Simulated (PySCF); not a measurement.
# doublet CHCl− at 6 levels

We compute a comparison of 6 runs (U-r2SCAN/def2-TZVPPD, U-revPBE/def2-TZVPPD, UB2PLYP/def2-TZVPPD, UCAM-B3LYP/def2-TZVPPD, USCS-MP2/def2-TZVPPD, UCCSD(T)/def2-TZVPPD) of doublet CHCl−. 

Program for the calculation: PySCF 2.14.0.

4 further runs of the same task are left out: 4 set aside as unsound or not needed. Runs told in other sessions of the task aren't counted.

### Step 1. The structure to begin with

The species is CHCl− (3 atoms), meant as a doublet with charge -1. SMILES of the parent species: `[CH]Cl`. The coordinates come from a GFN2-xTB relaxation. That shape belongs to the parent species and isn't relaxed for this state.

Bond lengths: C1–Cl2 1.629 Å, C1–H3 1.069 Å. Angles: Cl2–C1–H3 126.4°.

### Step 2. The energy at U-r2SCAN/def2-TZVPPD (run 1)

File start.xyz:

```xyz
3
CHCl
C     -0.219390    -0.345910    -0.155120
Cl     1.166020    -0.020350     0.636770
H     -0.946630     0.366260    -0.481650
```

File job.py:

```python
from pyscf import gto, dft

system = gto.M(
    atom='start.xyz',
    charge=-1,
    spin=1,
    max_memory=1860,
    basis='def2-tzvppd',
    verbose=3,
)

myscf = dft.UKS(system)
myscf.xc = 'r2scan'
myscf.grids.level = 5
myscf.conv_tol = 1e-10
myscf.kernel()
if not myscf.converged:
    myscf = myscf.newton().run(myscf.mo_coeff, myscf.mo_occ)

energy = myscf.e_tot
print(f'total energy: {energy:.8f} hartree')
```

Command:

```bash
$ OMP_NUM_THREADS=1 python job.py
```

The program printed:

```text
WARN: HOMO -0.166538088027767 >= LUMO -0.166538088027757

converged SCF energy = -498.757603660902  <S^2> = 0.76261298  2S+1 = 2.0125735
total energy: -498.75760366 hartree
```

It took 44 s on 1 thread of Arm Neoverse V2, shared host; peak memory 0.57 GiB.

### Step 3. The energy at U-revPBE/def2-TZVPPD (run 2)

File run.py:

```python
from pyscf import gto, dft

molecule = gto.M(
    atom='''
C       -0.219390      -0.345910      -0.155120
Cl       1.166020      -0.020350       0.636770
H       -0.946630       0.366260      -0.481650
''',
    verbose=3,
    basis='def2-tzvppd',
    charge=-1,
    max_memory=1860,
    spin=1,
)

mf = dft.UKS(molecule)
mf.xc = 'revpbe'
mf.grids.level = 5
mf.conv_tol = 1e-10
mf.kernel()
if not mf.converged:
    mf = mf.newton().run(mf.mo_coeff, mf.mo_occ)

e_tot = mf.e_tot
print('Final energy', e_tot)
```

Command:

```bash
$ OMP_NUM_THREADS=1 python run.py
```

The program printed:

```text
WARN: HOMO -0.165481707228842 >= LUMO -0.165481707228832

converged SCF energy = -498.720192140181  <S^2> = 0.75675301  2S+1 = 2.0067416
Final energy -498.7201921401808
```

Wall time 16 s (1 thread of Arm Neoverse V2, shared host); peak memory 0.52 GiB.

Runs 3 to 5 aren't shown in full; the table further down has their settings and results.

### Step 4. A single-point energy at UCCSD(T)/def2-TZVPPD (run 6)

File input.py:

```python
from pyscf import gto, cc

system = gto.M(
    atom='''
C     -0.219390    -0.345910    -0.155120
Cl     1.166020    -0.020350     0.636770
H     -0.946630     0.366260    -0.481650
''',
    verbose=3,
    spin=1,
    max_memory=1860,
    charge=-1,
    basis='def2-tzvppd',
)

mf = system.UHF()
mf.conv_tol = 1e-10
mf.kernel()
if not mf.converged:
    mf = mf.newton().run(mf.mo_coeff, mf.mo_occ)

mycc = cc.CCSD(mf, frozen=6)
mycc.kernel()
e_t = mycc.ccsd_t()
e_tot = mycc.e_tot + e_t
print('Final energy', e_tot)
```

Command:

```bash
$ OMP_NUM_THREADS=1 python input.py
```

The program printed:

```text
converged SCF energy = -497.838506826645  <S^2> = 0.77682469  2S+1 = 2.0266472
E(UCCSD) = -498.2144242308928  E_corr = -0.3759174042478661
UCCSD(T) correction = -0.0170361868897435
Final energy -498.23146041778256
```

Wall time 2.4 min (1 thread of Arm Neoverse V2, shared host); peak memory 4.4 GiB.

### Step 5. All runs side by side

```csv
run,level,frozen core orbitals,integration grid,energy (Eh),HOMO energy (eV),LUMO energy (eV),⟨S²⟩,wall time
1,U-r2SCAN/def2-TZVPPD,–,5,-498.757604,2.53,4.26,0.763,44 s
2,U-revPBE/def2-TZVPPD,–,5,-498.720192,2.62,3.69,0.757,16 s
3,UB2PLYP/def2-TZVPPD,6,5,-498.643520,0.73,4.56,0.762,19 s
4,UCAM-B3LYP/def2-TZVPPD,–,5,-498.804043,0.31,4.58,0.757,25 s
5,USCS-MP2/def2-TZVPPD,6,–,-498.182163,-0.68,5.23,0.777,4.5 s
6,UCCSD(T)/def2-TZVPPD,6,–,-498.231460,-0.68,5.23,0.777,2.4 min
```

### Step 6. Results

```
                                                         quantity          value
                                              run 6: total energy  -498.23146 Eh
run 6: HOMO energy (Hartree–Fock orbitals) (highest over α and β)       -0.68 eV
 run 6: LUMO energy (Hartree–Fock orbitals) (lowest over α and β)        5.23 eV
               run 6: correlation energy (6 core orbitals frozen)     -393.0 mEh
                                            run 6: (T) correction     -17.04 mEh
                         run 6: ⟨S²⟩ of the reference determinant          0.777
                                             run 6: T1 diagnostic          0.018
```

Totals of different functionals can't be ranked against each other. In runs 1, 2, 3, 4 the HOMO lies above zero, from self-interaction, a short basis or an electron that isn't bound. All runs together took 4.2 min, the longest 2.4 min.
